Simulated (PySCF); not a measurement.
PySCF input (CCSD(T)/cc-pVDZ):

```python
from pyscf import gto, scf, mp, cc as ccmod

mol = gto.M(
    atom='''
    S    -0.00000000   -0.00000000   -0.95184987
    S     0.00000000    0.00000000    0.95184987
    ''',
    basis='cc-pvdz',
    charge=0,
    spin=2,
    symmetry='D2h',
    verbose=4,
)

mf = scf.UHF(mol)
mf.conv_tol = 1e-10
mf.max_cycle = 100
mf.kernel()
mp2 = mp.MP2(mf, frozen=10).run()
cc = ccmod.CCSD(mf, frozen=10)
cc.max_cycle = 100
cc.kernel()
et = cc.ccsd_t()
print(f'E(CCSD(T)) = {cc.e_tot + et:.9f}')
```

End of the output:

```
Extra cycle  E= -795.060548557719  delta_E= 6.82e-13  |g|= 8.35e-08  |ddm|= 4.1e-07
converged SCF energy = -795.060548557719  <S^2> = 2.031836  2S+1 = 3.0211494

******** <class 'pyscf.mp.ump2.UMP2'> ********
nocc = (np.int64(7), np.int64(5)), nmo = (26, 26)
frozen orbitals 10
E(UMP2) = -795.298952856543  E_corr = -0.238404298823439
E(SCS-UMP2) = -795.286955759457  E_corr = -0.226407201737037
E_corr(same-spin) = -0.0688591809820271
E_corr(oppo-spin) = -0.169545117841412

******** <class 'pyscf.cc.uccsd.UCCSD'> ********
CC2 = 0
CCSD nocc = (np.int64(7), np.int64(5)), nmo = (26, 26)
frozen orbitals 10
max_cycle = 100
direct = 0
conv_tol = 1e-07
conv_tol_normt = 1e-06
diis_space = 6
diis_start_cycle = 0
diis_start_energy_diff = 1e+09
Init t2, MP2 energy = -0.238404299025862
Init E_corr(UCCSD) = -0.238404299025867
cycle = 1  E_corr(UCCSD) = -0.251480334549889  dE = -0.0130760355  norm(t1,t2) = 0.0676592
cycle = 2  E_corr(UCCSD) = -0.258282776353314  dE = -0.0068024418  norm(t1,t2) = 0.0201051
cycle = 3  E_corr(UCCSD) = -0.259886544612377  dE = -0.00160376826  norm(t1,t2) = 0.008223
cycle = 4  E_corr(UCCSD) = -0.260442110802308  dE = -0.00055556619  norm(t1,t2) = 0.00215729
cycle = 5  E_corr(UCCSD) = -0.260369042811109  dE = 7.30679912e-05  norm(t1,t2) = 0.000594109
cycle = 6  E_corr(UCCSD) = -0.260370036073229  dE = -9.9326212e-07  norm(t1,t2) = 0.000120847
cycle = 7  E_corr(UCCSD) = -0.260372285496966  dE = -2.24942374e-06  norm(t1,t2) = 3.45451e-05
cycle = 8  E_corr(UCCSD) = -0.260372080577211  dE = 2.04919755e-07  norm(t1,t2) = 9.45277e-06
cycle = 9  E_corr(UCCSD) = -0.260372085491663  dE = -4.91445284e-09  norm(t1,t2) = 2.95797e-06
cycle = 10  E_corr(UCCSD) = -0.260372048385985  dE = 3.71056786e-08  norm(t1,t2) = 6.8605e-07
UCCSD converged
E(UCCSD) = -795.3209206061055  E_corr = -0.2603720483859848
UCCSD(T) correction = -0.00975957283536889
E(CCSD(T)) = -795.330680179
```
